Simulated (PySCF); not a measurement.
Dipole moment of organic and small non-metal molecules, at PBE and at PBE0.

Values in D, from PySCF. Where two bases are given, the first is that of PBE. PBE0 is a level with its own limits.

```tsv
system	basis	PBE	PBE0	PBE − PBE0
MIBC singlet	def2-SVP	1.61	1.69	-0.08
phenanthroline singlet	def2-SVP	3.00	3.14	-0.14
methyl formate singlet	def2-TZVP	1.90	1.93	-0.03
fluorenone singlet	def2-SVP	3.10	3.27	-0.18
dibenzofuran singlet	def2-SVP	0.53	0.69	-0.16
tetrafluoromethane singlet	def2-TZVP	0.00	0.00	0.00
anthraquinone singlet	def2-SVP	0.00	0.00	0.00
disulfane singlet	def2-TZVP	1.22	1.27	-0.05
chlorobenzene singlet	def2-TZVP	1.55	1.67	-0.12
PMDA singlet	def2-SVP	0.00	0.00	0.00
tolane singlet	def2-SVP	0.00	0.00	0.00
COc1ccsc1-c1ccccc1 singlet	def2-SVP	2.44	2.47	-0.04
C#Cc1ccc(Cl)cc1 singlet	def2-TZVP	0.79	0.91	-0.12
COc1ccsc1-c1ccco1 singlet	def2-SVP	2.19	2.35	-0.16
C#C/C=C\C(C)C singlet	def2-SVP	0.83	0.85	-0.02
N#C/C=C\C#N singlet	def2-TZVP	5.18	5.35	-0.17
c1c[nH]c(-c2ccsc2)c1 singlet	def2-SVP	1.30	1.24	0.06
c1csc(-c2ccc(-c3cccs3)s2)c1 singlet	def2-SVP	0.38	0.47	-0.10
C=Cc1ccccc1 singlet	def2-TZVP	0.21	0.19	0.02
C=C/C=C\N singlet	def2-TZVP	2.22	2.12	0.10
OCc1ccco1 singlet	def2-TZVP	1.41	1.48	-0.07
```

The mean difference from PBE0 is -0.06 D (median -0.05) and the mean absolute one 0.08 D (median 0.07); PBE lies above in 4 and below in 17 of 21 cases. It is closest for anthraquinone singlet (0.00), PMDA singlet (0.00), tetrafluoromethane singlet (0.00) and furthest off for fluorenone singlet (-0.18), N#C/C=C\C#N singlet (-0.17), COc1ccsc1-c1ccco1 singlet (-0.16).
